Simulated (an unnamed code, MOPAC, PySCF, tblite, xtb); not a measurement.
Scan of CH4F, doublet: collinear hydrogen abstraction from CH4 by F. Scanned: breaking C-H distance and forming H-F distance. Other coordinates (H-C-H angle to the leaving hydrogen, spectator C-H length) were minimised at PBE0/def2-SVP.

- GFN2-xTB, 300 K electronic temperature (tblite)
- UHF/cc-pVDZ (PySCF)
- M06-2X = unrestricted M06-2X/cc-pVDZ in PySCF 2.14.0
- B3LYP = unrestricted B3LYP/cc-pVDZ (PySCF)
- UKS-PBE/cc-pVDZ = unnamed code with unrestricted PBE/cc-pVDZ
- MP2 on UHF/cc-pVDZ, 2 core orbitals frozen (PySCF)
- CCSD on UHF/cc-pVDZ, 2 core orbitals frozen (PySCF)
- CCSD(T) on UHF/cc-pVDZ, 2 core orbitals frozen (PySCF)
- PM7, unrestricted, heats of formation (MOPAC)
- PM6, unrestricted, heats of formation (MOPAC)
- GFN1-xTB (xtb)

Energies in eV at chosen points (x: breaking C-H distance (Å); y: forming H-F distance (Å)), relative to x = 1.28, y = 1.10:

```tsv
method	(2.18, 1.21)	(1.28, 1.67)	(1.09, 0.92)	(2.18, 1.49)	(1.38, 0.92)	(1.18, 1.01)	(1.28, 1.10)
GFN2-xTB	1.188	0.027	1.252	2.090	0.366	0.301	0.000
UHF	0.450	-0.095	1.367	2.005	-0.319	0.329	0.000
M06-2X	0.564	0.685	1.358	2.307	-0.079	0.325	0.000
B3LYP	0.653	0.620	1.441	2.197	0.037	0.367	0.000
UKS-PBE/cc-pVDZ	0.702	0.690	1.474	2.132	0.130	0.383	0.000
MP2	0.449	0.759	1.320	2.933	-0.212	0.296	0.000
CCSD	0.453	0.538	1.372	2.180	-0.177	0.328	0.000
CCSD(T)	0.472	0.559	1.374	2.166	-0.157	0.329	0.000
PM7	0.013	0.874	1.130	1.897	-0.437	0.262	0.000
PM6	-0.037	1.183	1.476	1.983	-0.057	0.398	0.000
GFN1-xTB	1.361	0.644	0.980	2.621	0.257	0.176	0.000
```
